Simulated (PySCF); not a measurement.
Isomers C3H4F2:

A. `C=CC(F)F`
B. `F[C@@H]1C[C@@H]1F`
C. `FC1(F)CC1`
D. `F/C=C/CF`
E. SMILES C/C(F)=C\F

Spectrum 1. ¹H NMR (300 MHz, computed): δ 6.91 (m, 1H), 5.30 (m, 1H), 5.10 (ddt, J = 53.0, 7.9, 3.3 Hz, 2H). ¹³C{¹H} NMR (computed): δ 158.3 (CH, dd, J = 336.7, 21.8 Hz), 112.8 (CH, dd, J = 12.5, 11.0 Hz), 80.7 (CH2, dd, J = 238.4, 6.8 Hz).

Spectrum 2. ¹H NMR (300 MHz, computed): δ 4.03 (m, 2H), 1.13 (tdt, J = 28.1, 9.9, 4.2 Hz, 1H), 0.81 (tdt, J = 13.2, 9.9, 8.0 Hz, 1H). ¹³C{¹H} NMR (computed): δ 68.4 (CH, m), 12.8 (CH2, t, J = 8.9 Hz).

Spectrum 3. ¹H NMR (300 MHz, computed): δ 7.28 (ddq, J = 85.1, 2.8, 2.0 Hz, 1H), 2.04 (ddd, J = 17.0, 7.2, 2.0 Hz, 3H). ¹³C{¹H} NMR (computed): δ 160.5 (C, dd, J = 313.4, 34.7 Hz), 146.8 (CH, dd, J = 318.0, 63.0 Hz), 13.4 (CH3, d, J = 23.5 Hz).

Spectrum 4. ¹H NMR (300 MHz, computed): δ 1.16 (m, 4H). ¹³C{¹H} NMR (computed): δ 113.0 (C, t, J = 348.0 Hz), 12.2 (CH2, t, J = 9.8 Hz).

Spectrum 5. ¹H NMR (300 MHz, computed): δ 6.12 (tq, J = 63.6, 1.9 Hz, 1H), 6.09 (m, 1H), 6.03 (m, 1H), 5.78 (m, 1H). ¹³C{¹H} NMR (computed): δ 140.5 (CH, t, J = 20.7 Hz), 128.1 (CH2, t, J = 11.1 Hz), 115.4 (CH, t, J = 302.2 Hz).

One computed conformer, isolated molecule, one averaged value for each set of equivalent atoms, non-relativistic. σ from GIAO-PBE0/pcSseg-1; PBE0-D3(BJ)/def2-SVP geometry; J couplings at B3LYP/pcJ-1; PySCF 2.14.0 with density-fitted response routines.

δ = σ(ref) − σ, references computed at the same level: ¹H (31.27 ppm) and ¹³C (184.41 ppm) against TMS. Multiplet labels drop J under 1 Hz and among equivalent protons, and merge close values. Unscaled 3J(H,H) run several per cent high. Vicinal couplings that depend on rotamer populations or ring flexing (ring, CH–CH, X–H and H–F types) are those of the one conformer. One-bond C–F couplings are unscaled and too large by tens of Hz. Shifts are as computed. Against solution values, carbons near 30 ppm lie about +2 ppm off and those near 130 ppm about +5 ppm. Of 1211 compounds with measured shifts, 218 miss one by over three times the rms of a fit or turn the order of signals round; such compounds aren't used in these exercises.

Task: Match each spectrum to its structure.

Result: 1–D, 2–B, 3–E, 4–C, 5–A.

- Spectrum 1 (D): 3 ¹³C signals; δC 158.3 is an alkene CH; δC 112.8 is an alkene CH.
- Spectrum 2 (B): 2 ¹³C signals; δC 68.4 is a three-membered-ring carbon; δC 12.8 is a three-membered-ring carbon.
- Spectrum 3 (E): 3 ¹³C signals; δC 160.5 is a fully substituted alkene carbon; δC 146.8 is an alkene CH.
- Spectrum 4 (C): 2 ¹³C signals; δC 113.0 is a three-membered-ring carbon; δC 12.2 is a three-membered-ring carbon.
- Spectrum 5 (A): 3 ¹³C signals; δC 140.5 is an alkene CH; δC 128.1 is a terminal =CH2 carbon.

Wall time of the runs with 9 atoms in the input: PBE0/pcSseg-1 NMR shielding (5 runs), 4.5 to 7.5 s each; B3LYP/pcJ-1 indirect spin-spin coupling (5 runs), 16 to 24 s each. They ran on one thread of Arm Neoverse V1 (where recorded). This isn't a like-for-like benchmark. Some hosts were shared, so the times are rough.
